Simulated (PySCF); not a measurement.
Input for PySCF:
```python
from pyscf import gto, scf, dft

mol = gto.M(
    atom='''
C    -0.000000   -0.000000   -0.600338
N     0.000000    0.000000    0.532669
H    -0.000000   -0.000000   -1.674892
H     0.000000    0.000000    1.548235
''',
    basis='def2-sv(p)',
    charge=3,
    spin=0,
    verbose=4,
)

mf = dft.RKS(mol)
mf.xc = 'pbe0'
mf.kernel()
```

The linear HCNH trication is run at a fixed geometry as a closed-shell singlet, which fills one orbital of the π pair and leaves the other empty. By Hund's rule a triplet, not run here, is expected to lie lower.

**Question.** Predict the total energy of this singlet from PBE0/def2-SV(P) in PySCF.

**Answer.** -2484.7709 eV

**Question.** Estimate the HOMO energy that PBE0/def2-SV(P) returns for this input.

**Answer.** -43.29 eV

**Question.** What is the computed number of basis functions (PBE0/def2-SV(P))?

**Answer.** 32

**Question.** What is the computed nuclear repulsion energy (PBE0/def2-SV(P))?

**Answer.** 29.5385 Eh
